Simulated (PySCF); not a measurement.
Gas-phase reaction: i-Si₄H₁₀ + C₄H₈ (1-butene) ⇌ 3 CH₃SiH + CH₃SiH₃

Method: PySCF energies plus ideal-gas RRHO corrections (1 bar). † marks an energy on the PBE0/def2-TZVP geometry and frequencies; other levels use their own. MP2 freezes the core. All species are closed-shell singlets. B3LYP is the form with VWN-RPA correlation. CH₃SiH: computed as isolated molecules; such fragments, hydroxides, amides, oligomers or adducts are transient or little studied in the gas. MP2 isn't extrapolated to the basis-set limit.

```
level               ΔH°(298 K), kJ
------------------  --------------
B3LYP/def2-TZVP†               421
BLYP/def2-TZVP†         (withheld)
HF/def2-TZVP†           (withheld)
M06-2X/def2-TZVP†       (withheld)
MP2/def2-SVP†           (withheld)
MP2/def2-TZVPP†                474
PBE/def2-SVP                   489
PBE0/def2-SVP†                 497
LDA/def2-TZVP†                 531
ωB97X-V/def2-TZVP†             485
```

Q: What belongs in the gaps?

A: 
- BLYP/def2-TZVP†, ΔH°(298 K), kJ: 396
- HF/def2-TZVP†, ΔH°(298 K), kJ: 421
- M06-2X/def2-TZVP†, ΔH°(298 K), kJ: 428
- MP2/def2-SVP†, ΔH°(298 K), kJ: 485
